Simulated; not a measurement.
LO phonon frequency at X of zinc-blende CdSe at several levels of theory

No measured value is used here.

```json
[
 {"level (code)": "LDA", "value (cm⁻¹)": "179", "cell (Å³/atom)": "27.10"},
 {"level (code)": "PBE", "value (cm⁻¹)": "(withheld)", "cell (Å³/atom)": "29.73"},
 {"level (code)": "r²SCAN", "value (cm⁻¹)": "173", "cell (Å³/atom)": "28.84"},
 {"level (code)": "B3LYP (VWN-RPA form)", "value (cm⁻¹)": "166", "cell (Å³/atom)": "30.34"},
 {"level (code)": "HSE06", "value (cm⁻¹)": "173", "cell (Å³/atom)": "28.99"}
]
```

**Question.** Fill in the missing entries.

**Answer.** 
- PBE, value (cm⁻¹): 163

Each level is taken at its own relaxed cell. Cutoffs and k meshes differ between the levels. The program's density-functional and Hartree–Fock values are scalar-relativistic unless marked +SOC, with PAW data made under PBE.
